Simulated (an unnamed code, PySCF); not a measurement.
Complex: HCl (SMILES Cl) (first 2 atoms) with H2S (SMILES S); geometry from B3LYP-D3(BJ)/def2-TZVP, rigid monomers moved along the line of their centres of mass till H2···S3 is 2.75 Å.
(charge 0, multiplicity 1):
```xyz
5

Cl     0.5536     0.1862    -0.6266
H      0.4726     0.3489     0.6605
S      0.2526     0.4474     3.3957
H     -0.8786    -0.2769     3.3729
H      1.0226    -0.6440     3.5390
```

Counterpoise-corrected where a basis set is named; no monomer relaxation.

Cores are frozen in the correlated methods. CBS: X⁻³ extrapolation of the correlation energy, Hartree–Fock from the larger set.

The values were computed with the unnamed code (Gaussian orbitals); PySCF for the dispersion terms. Each number belongs to the level named beside it.

PBE/def2-TZVPPD gives -3.38 kcal/mol for the interaction energy.

**Question.** Where do these levels fall relative to PBE: PBE-D3(BJ)/def2-TZVPPD, r2SCAN/def2-TZVPPD, PBE0/def2-TZVPPD, wB97M-V/def2-TZVPPD, MP2/CBS(aug-cc-pV(T+d)Z, aug-cc-pV(Q+d)Z), MP2/CBS(aug-cc-pV(T+d)Z, aug-cc-pV(Q+d)Z) + ΔCCSD(T)/aug-cc-pV(T+d)Z.

**Answer.** PBE-D3(BJ)/def2-TZVPPD -0.63; r2SCAN/def2-TZVPPD 0.13; PBE0/def2-TZVPPD 0.27; wB97M-V/def2-TZVPPD 0.30; MP2/CBS(aug-cc-pV(T+d)Z, aug-cc-pV(Q+d)Z) -0.05; MP2/CBS(aug-cc-pV(T+d)Z, aug-cc-pV(Q+d)Z) + ΔCCSD(T)/aug-cc-pV(T+d)Z 0.25 kcal/mol. 4 of 6 lie above PBE; the widest gap is to PBE-D3(BJ)/def2-TZVPPD.

The unnamed code is a quantum-chemistry and plane-wave program.
